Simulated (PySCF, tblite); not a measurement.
# CH4N+: changes of charge

Wanted: changes of charge for CH4N+ (`C=[NH2+]`).

Programs: tblite 0.8.0 and PySCF 2.14.0, with routines of our own; each step states its level. All values are computed. Atoms count from 0.

### Step 1. The starting structure

6 atoms, charge 1, multiplicity 1; geometry from: start built from the parent or by distance geometry.

### Step 2. Optimising the geometry with GFN2-xTB

What the job is given:

```
{"job": {"kind": "relax", "xc": "GFN2-xTB", "basis": "xTB"}, "charge": 1, "multiplicity": 1}
C     -0.625000     0.033600    -0.013300
N      0.624900    -0.032300    -0.014900
H     -1.187900    -0.877700     0.137900
H     -1.112000     1.022000    -0.183200
H      1.183300     0.810200    -0.114600
H      1.123000    -0.951700     0.144800
```

The run is started by

```
$ OMP_NUM_THREADS=1 python redox_run.py task.json out
```

This one command runs all jobs of the session in turn.

Log:

```text
step      E/eV     max force
  0    -179.64291    1.449
  1    -179.66772    1.158
  2    -179.68256    0.493
  3    -179.69205    0.284
  4    -179.69970    0.234
  5    -179.70269    0.157
  6    -179.70414    0.117
  7    -179.70469    0.057
  8    -179.70493    0.054
  9    -179.70508    0.037
 10    -179.70514    0.019
 11    -179.70516    0.011
 12    -179.70516    0.009
```

Along the way:

```csv
step,energy from step 0 (eV),largest force (eV/Å)
0,0.0000,1.4490
1,-0.0248,1.1577
2,-0.0396,0.4930
3,-0.0491,0.2836
4,-0.0568,0.2344
5,-0.0598,0.1573
6,-0.0612,0.1167
7,-0.0618,0.0566
8,-0.0620,0.0542
9,-0.0622,0.0371
10,-0.0622,0.0190
11,-0.0623,0.0108
12,-0.0623,0.0093
```

Close pairs (by a distance rule), those that changed most:

```csv
bond,before (Å),after (Å),change (Å)
N1–H5,1.058,1.024,-0.034
C0–H3,1.115,1.088,-0.027
C0–N1,1.252,1.261,+0.009
N1–H4,1.016,1.024,+0.008
C0–H2,1.082,1.088,+0.006
```

The next job starts from the end point, and lists it.

### Step 3. Vibrational analysis with GFN2-xTB

What the job is given:

```
{"job": {"kind": "ir", "xc": "GFN2-xTB", "basis": "xTB"}, "charge": 1, "multiplicity": 1}
C     -0.622251     0.033075    -0.014812
N      0.636659    -0.032518     0.000916
H     -1.234586    -0.854939     0.125185
H     -1.135463     0.979603    -0.169853
H      1.226686     0.794719    -0.126009
H      1.135200    -0.915959     0.141424
```

Log:

```text
mode    cm-1     km/mol
  1     906.1    166.60
  2     913.1     37.19
  3     966.1      0.00
  4    1067.8    152.16
  5    1192.9      9.73
  6    1341.4     50.15
  7    1396.8     47.02
  8    1711.5     36.68
  9    3011.1     21.77
 10    3037.9     29.67
 11    3255.5    102.00
 12    3280.1    143.88
ZPE 132.069  H(298)-E 142.538  G(298)-E 75.455 kJ/mol  S 225.00 J/(mol K)
```

The strongest bands and the atoms that carry them (share of the mass-weighted mode):

```csv
cm⁻¹,km/mol,atoms
906,166.6,"H4 31 %, H5 31 %, N1 22 %"
913,37.2,"H5 25 %, H4 25 %, H2 23 %, H3 23 %"
1068,152.2,"H3 34 %, H2 34 %, C0 17 %"
1341,50.1,"H3 46 %, H2 46 %"
1397,47.0,"H4 46 %, H5 46 %"
1712,36.7,"C0 49 %, N1 43 %"
3256,102.0,"H5 50 %, H4 46 %"
3280,143.9,"H4 48 %, H5 43 %"
```

### Step 4. Relaxing the molecule at PBE0-D3(BJ)/def2-SVP

Settings changed since step 3:

```diff
@@ -1,2 +1,2 @@
-{"job": {"kind": "ir", "xc": "GFN2-xTB", "basis": "xTB"}, "charge": 1, "multiplicity": 1}
+{"job": {"xc": "PBE0", "basis": "def2-SVP", "d3": "d3bj", "grid": 1, "kind": "geom"}, "charge": 1, "multiplicity": 1}
 C     -0.622251     0.033075    -0.014812
```

Log:

```text
step   0  E = -94.79109148  max force = 0.016093
step   1  E = -94.79156559  max force = 0.001629
step   2  E = -94.79157411  max force = 0.000067
optimisation converged
```

Wall time 1.6 s (1 thread of Arm Neoverse V1, shared host).

The steps of the relaxation:

```csv
step,energy from step 0 (eV),largest force component (eV/Å)
0,0.0000,0.8275
1,-0.0129,0.0838
2,-0.0131,0.0034
```

Distances of close pairs at the start and the end, largest changes first:

```csv
bond,before (Å),after (Å),change (Å)
C0–N1,1.261,1.273,+0.012
C0–H2,1.088,1.097,+0.009
C0–H3,1.088,1.097,+0.009
N1–H4,1.024,1.025,+0.001
N1–H5,1.024,1.025,+0.001
```

The final coordinates are the input of the step that follows.

```csv
at the end point,value
point group (found at 0.08 Å tolerance),C2v
"rotational constants (GHz, main isotopes)","150.8, 31.402, 25.990"
```

### Step 5. Harmonic vibrations (CH4N+): PBE0-D3(BJ)/def2-SVP

What the job is given:

```
{"job": {"xc": "PBE0", "basis": "def2-SVP", "d3": "d3bj", "grid": 2, "kind": "hessian"}, "charge": 1, "multiplicity": 1}
C     -0.632970     0.033685    -0.016841
N      0.638055    -0.032606     0.002602
H     -1.228952    -0.876357     0.123649
H     -1.126539     1.000496    -0.174187
H      1.225809     0.797468    -0.125202
H      1.132085    -0.919114     0.146945
```

Log:

```text
coarse grid: 4632 points
cycle   1  E = -94.7746770983  dE =  3.926e-01  |g| = 1.541e-01  |ddm| = 2.190e+00
cycle   2  E = -94.7811343064  dE = -6.457e-03  |g| = 1.036e-01  |ddm| = 3.187e-01
cycle   3  E = -94.7837159308  dE = -2.582e-03  |g| = 2.430e-02  |ddm| = 9.695e-02
cycle   4  E = -94.7838048646  dE = -8.893e-05  |g| = 1.253e-02  |ddm| = 2.113e-02
cycle   5  E = -94.7838364130  dE = -3.155e-05  |g| = 3.232e-03  |ddm| = 9.937e-03
cycle   6  E = -94.7838390254  dE = -2.612e-06  |g| = 1.020e-04  |ddm| = 2.487e-03
final grid: 43688 points
cycle   7  E = -94.7915775175  dE = -1.085e-05  |g| = 4.850e-03  |ddm| = 1.111e-02
cycle   8  E = -94.7915761735  dE =  1.344e-06  |g| = 5.652e-03  |ddm| = 7.041e-03
cycle   9  E = -94.7915827836  dE = -6.610e-06  |g| = 1.104e-03  |ddm| = 3.839e-03
cycle  10  E = -94.7915830826  dE = -2.990e-07  |g| = 1.138e-04  |ddm| = 8.618e-04
cycle  11  E = -94.7915830852  dE = -2.604e-09  |g| = 1.981e-05  |ddm| = 6.620e-05
cycle  12  E = -94.7915830853  dE = -8.450e-11  |g| = 1.534e-06  |ddm| = 1.481e-05
converged SCF energy = -94.7915830853

mode    cm-1
  1     946.2
  2     952.3
  3    1079.3
  4    1161.3
  5    1327.1
  6    1440.0
  7    1566.9
  8    1787.1
  9    3164.6
 10    3296.2
 11    3488.5
 12    3593.9
ZPE 142.376  H(298)-E 152.706  G(298)-E 85.733 kJ/mol  S 224.63 J/(mol K)
```

Wall time 9.1 s (1 thread of Arm Neoverse V1, shared host); peak memory 0.63 GiB.

Zero-point energy 142.38 kJ/mol (xTB gave 132.07).

### Step 6. Single point (CH₄N+): PBE0-D3(BJ)/ma-def2-TZVP

Geometry: PBE0-D3(BJ)/def2-SVP.

What the job is given:

```
{"job": {"kind": "sp", "xc": "PBE0", "basis": "ma-def2-TZVP", "d3": "d3bj", "grid": 2}, "charge": 1, "multiplicity": 1}
C     -0.632970     0.033685    -0.016841
N      0.638055    -0.032606     0.002602
H     -1.228952    -0.876357     0.123649
H     -1.126539     1.000496    -0.174187
H      1.225809     0.797468    -0.125202
H      1.132085    -0.919114     0.146945
```

Log:

```text
coarse grid: 4632 points
cycle   1  E = -94.8956897856  dE =  3.990e-01  |g| = 1.513e-01  |ddm| = 1.507e+00
cycle   2  E = -94.9023142670  dE = -6.624e-03  |g| = 9.273e-02  |ddm| = 2.077e-01
cycle   3  E = -94.9041429687  dE = -1.829e-03  |g| = 2.964e-02  |ddm| = 6.352e-02
cycle   4  E = -94.9042889616  dE = -1.460e-04  |g| = 1.166e-02  |ddm| = 1.673e-02
cycle   5  E = -94.9043120402  dE = -2.308e-05  |g| = 4.127e-03  |ddm| = 6.903e-03
cycle   6  E = -94.9043160418  dE = -4.002e-06  |g| = 1.814e-04  |ddm| = 2.273e-03
final grid: 43688 points
cycle   7  E = -94.8967877522  dE = -2.243e-05  |g| = 5.281e-03  |ddm| = 1.820e-02
cycle   8  E = -94.8967860422  dE =  1.710e-06  |g| = 6.131e-03  |ddm| = 5.016e-03
cycle   9  E = -94.8967932336  dE = -7.191e-06  |g| = 1.193e-03  |ddm| = 2.883e-03
cycle  10  E = -94.8967935552  dE = -3.216e-07  |g| = 1.830e-04  |ddm| = 6.746e-04
cycle  11  E = -94.8967935621  dE = -6.985e-09  |g| = 2.391e-05  |ddm| = 8.901e-05
converged SCF energy = -94.8967935621
```

Run time: 0.96 s. Hardware: 1 thread of Arm Neoverse V1, shared host.

### Step 7. Single point (CH₄N radical): PBE0-D3(BJ)/ma-def2-TZVP

Geometry: PBE0-D3(BJ)/def2-SVP, that of another charge or spin state.

What the job is given:

```
{"job": {"kind": "sp", "xc": "PBE0", "basis": "ma-def2-TZVP", "d3": "d3bj", "grid": 2}, "charge": 0, "multiplicity": 2}
C     -0.632970     0.033685    -0.016841
N      0.638055    -0.032606     0.002602
H     -1.228952    -0.876357     0.123649
H     -1.126539     1.000496    -0.174187
H      1.225809     0.797468    -0.125202
H      1.132085    -0.919114     0.146945
```

Log:

```text
final grid: 43688 points
cycle   1  E = -95.0443921728  dE =  2.042e-02  |g| = 3.701e-01  |ddm| = 8.120e-01
cycle   2  E = -95.0156485585  dE =  2.874e-02  |g| = 4.661e-01  |ddm| = 8.062e-01
cycle   3  E = -95.1136855006  dE = -9.804e-02  |g| = 2.468e-02  |ddm| = 3.352e-01
cycle   4  E = -95.1139368177  dE = -2.513e-04  |g| = 1.517e-02  |ddm| = 2.011e-02
cycle   5  E = -95.1140332087  dE = -9.639e-05  |g| = 1.605e-03  |ddm| = 9.170e-03
cycle   6  E = -95.1140384403  dE = -5.232e-06  |g| = 6.008e-04  |ddm| = 6.081e-03
cycle   7  E = -95.1140390959  dE = -6.556e-07  |g| = 1.677e-04  |ddm| = 1.835e-03
cycle   8  E = -95.1140391375  dE = -4.163e-08  |g| = 3.531e-05  |ddm| = 3.788e-04
cycle   9  E = -95.1140391393  dE = -1.817e-09  |g| = 6.946e-06  |ddm| = 1.244e-04
converged SCF energy = -95.1140391393
```

It took 1.9 s on 1 thread of Arm Neoverse V1, shared host.

### Step 8. Geometry optimisation with GFN2-xTB

This step treats CH₄N radical, labelled `[CH2]N` (the label fixes atoms and charge, not where charge and spin sit).

What the job is given:

```
{"job": {"kind": "relax", "xc": "GFN2-xTB", "basis": "xTB"}, "charge": 0, "multiplicity": 2}
C     -0.616700     0.027600    -0.022100
N      0.627300    -0.024000    -0.020400
H     -1.211500    -0.884000     0.126800
H     -1.129000     1.015100    -0.194800
H      1.222600     0.793600    -0.113900
H      1.121100    -0.920800     0.138200
```

Log:

```text
step      E/eV     max force
  0    -189.83000   10.699
  1    -189.80958    7.519
  2    -190.43171    2.537
  3    -190.49583    1.080
  4    -190.50738    0.255
  5    -190.51036    0.201
  6    -190.51804    0.232
  7    -190.52157    0.287
  8    -190.53253    0.428
  9    -190.54004    0.427
 10    -190.55640    0.731
 11    -190.57560    0.569
 12    -190.59535    0.451
 13    -190.61181    0.250
 14    -190.61428    0.109
 15    -190.61479    0.068
 16    -190.61507    0.079
 17    -190.61535    0.052
 18    -190.61559    0.035
 19    -190.61564    0.026
 20    -190.61578    0.035
 21    -190.61586    0.026
 22    -190.61590    0.008
```

Step by step: (the energy doesn't fall at every step)

```csv
step,energy from step 0 (eV),largest force (eV/Å)
0,0.0000,10.6990
1,0.0204,7.5194
2,-0.6017,2.5366
3,-0.6658,1.0804
4,-0.6774,0.2549
5,-0.6804,0.2013
6,-0.6880,0.2323
7,-0.6916,0.2873
8,-0.7025,0.4282
9,-0.7100,0.4266
10,-0.7264,0.7309
11,-0.7456,0.5689
12,-0.7653,0.4511
13,-0.7818,0.2500
14,-0.7843,0.1094
15,-0.7848,0.0684
16,-0.7851,0.0790
17,-0.7853,0.0521
18,-0.7856,0.0351
19,-0.7856,0.0263
20,-0.7858,0.0345
21,-0.7859,0.0263
22,-0.7859,0.0082
```

Distances of close pairs at the start and the end, largest changes first:

```csv
bond,before (Å),after (Å),change (Å)
C0–N1,1.245,1.394,+0.149
C0–H3,1.126,1.073,-0.052
C0–H2,1.099,1.073,-0.025
N1–H5,1.036,1.011,-0.025
N1–H4,1.016,1.011,-0.005
```

The end geometry stands in the next job.

### Step 9. Infrared spectrum with GFN2-xTB

What the job is given:

```
{"job": {"kind": "ir", "xc": "GFN2-xTB", "basis": "xTB"}, "charge": 0, "multiplicity": 2}
C     -0.663089     0.056030     0.100063
N      0.690869    -0.065729    -0.206557
H     -1.234931    -0.852141     0.086463
H     -1.137909     0.967525    -0.209401
H      1.224838     0.779715    -0.057724
H      1.133955    -0.877847     0.200973
```

Log:

```text
mode    cm-1     km/mol
  1     448.3     29.97
  2     582.2    106.02
  3     785.2    174.36
  4     902.9      2.75
  5    1234.0     10.35
  6    1273.1     12.68
  7    1402.5      7.94
  8    1515.7     37.03
  9    3114.5     33.04
 10    3160.7     57.34
 11    3393.5      4.08
 12    3450.6      1.49
ZPE 127.182  H(298)-E 138.701  G(298)-E 66.326 kJ/mol  S 242.75 J/(mol K)
```

Which atoms move in the most intense modes:

```csv
cm⁻¹,km/mol,atoms
448,30.0,"H4 26 %, H5 26 %, H2 24 %, H3 23 %"
582,106.0,"H3 38 %, H2 37 %, C0 19 %"
785,174.4,"H4 37 %, H5 37 %, N1 20 %"
1234,10.3,"H4 21 %, H5 20 %, H3 15 %, C0 15 %"
1273,12.7,"N1 35 %, C0 32 %, H2 13 %, H3 12 %"
1516,37.0,"H5 36 %, H4 36 %, N1 14 %"
3114,33.0,"H3 49 %, H2 48 %"
3161,57.3,"H2 45 %, H3 44 %, C0 10 %"
```

### Step 10. Geometry optimisation at PBE0-D3(BJ)/def2-SVP

This step treats CH₄N radical, labelled `[CH2]N` (the label fixes atoms and charge, not where charge and spin sit).

Settings changed since step 9:

```diff
@@ -1,2 +1,2 @@
-{"job": {"kind": "ir", "xc": "GFN2-xTB", "basis": "xTB"}, "charge": 0, "multiplicity": 2}
+{"job": {"xc": "PBE0", "basis": "def2-SVP", "d3": "d3bj", "grid": 1, "kind": "geom"}, "charge": 0, "multiplicity": 2}
 C     -0.663089     0.056030     0.100063
```

Log:

```text
step   0  E = -95.01624222  max force = 0.017556
step   1  E = -95.01690766  max force = 0.002736
step   2  E = -95.01691984  max force = 0.000231
optimisation converged
```

Wall time 2.2 s (1 thread of Arm Neoverse V1, shared host).

The steps of the relaxation:

```csv
step,energy from step 0 (eV),largest force component (eV/Å)
0,0.0000,0.9028
1,-0.0181,0.1407
2,-0.0184,0.0119
```

Close pairs (by a distance rule), those that changed most:

```csv
bond,before (Å),after (Å),change (Å)
C0–H2,1.073,1.093,+0.020
C0–H3,1.073,1.093,+0.020
C0–N1,1.394,1.388,-0.006
N1–H5,1.011,1.014,+0.003
N1–H4,1.011,1.014,+0.003
```

The end geometry stands in the next job.

```csv
at the end point,value
point group (found at 0.08 Å tolerance),Cs
"rotational constants (GHz, main isotopes)","145.0, 27.623, 23.894"
dipole moment (D),1.25
⟨S²⟩,0.753
```

### Step 11. Harmonic vibrations (CH₄N radical, [CH2]N): PBE0-D3(BJ)/def2-SVP

What the job is given:

```
{"job": {"xc": "PBE0", "basis": "def2-SVP", "d3": "d3bj", "grid": 2, "kind": "hessian"}, "charge": 0, "multiplicity": 2}
C     -0.663565     0.054437     0.088244
N      0.691010    -0.065138    -0.187710
H     -1.251323    -0.866650     0.065187
H     -1.149936     0.978034    -0.235585
H      1.239403     0.775595    -0.041569
H      1.148809    -0.869818     0.226808
```

Log:

```text
coarse grid: 4632 points
cycle   1  E = -94.9903081960  dE =  3.096e-02  |g| = 1.743e-01  |ddm| = 1.630e+00
cycle   2  E = -94.9947316476  dE = -4.423e-03  |g| = 1.656e-01  |ddm| = 3.198e-01
cycle   3  E = -95.0079798771  dE = -1.325e-02  |g| = 2.188e-02  |ddm| = 1.600e-01
cycle   4  E = -95.0081741868  dE = -1.943e-04  |g| = 1.235e-02  |ddm| = 2.762e-02
cycle   5  E = -95.0082583527  dE = -8.417e-05  |g| = 4.879e-03  |ddm| = 1.324e-02
cycle   6  E = -95.0082726338  dE = -1.428e-05  |g| = 8.434e-04  |ddm| = 5.747e-03
cycle   7  E = -95.0082737303  dE = -1.097e-06  |g| = 2.263e-04  |ddm| = 2.042e-03
final grid: 43688 points
cycle   8  E = -95.0169226774  dE = -9.053e-06  |g| = 3.850e-03  |ddm| = 8.280e-03
cycle   9  E = -95.0169196542  dE =  3.023e-06  |g| = 4.751e-03  |ddm| = 6.894e-03
cycle  10  E = -95.0169294900  dE = -9.836e-06  |g| = 4.011e-04  |ddm| = 3.644e-03
cycle  11  E = -95.0169295703  dE = -8.029e-08  |g| = 6.085e-05  |ddm| = 3.621e-04
cycle  12  E = -95.0169295726  dE = -2.291e-09  |g| = 1.277e-05  |ddm| = 7.782e-05
cycle  13  E = -95.0169295728  dE = -2.130e-10  |g| = 3.846e-06  |ddm| = 3.041e-05
cycle  14  E = -95.0169295728  dE = -2.584e-11  |g| = 4.641e-07  |ddm| = 1.412e-05
converged SCF energy = -95.0169295728

mode    cm-1
  1     451.2
  2     625.8
  3     698.6
  4     935.9
  5    1268.2
  6    1310.6
  7    1464.9
  8    1626.8
  9    3158.5
 10    3280.5
 11    3578.8
 12    3686.2
ZPE 132.104  H(298)-E 143.599  G(298)-E 71.244 kJ/mol  S 242.68 J/(mol K)
```

Wall time 18 s (1 thread of Arm Neoverse V1, shared host); peak memory 0.7 GiB.

Zero-point energy 132.10 kJ/mol (xTB gave 127.18).

(Part 1 of 3 ends here.)
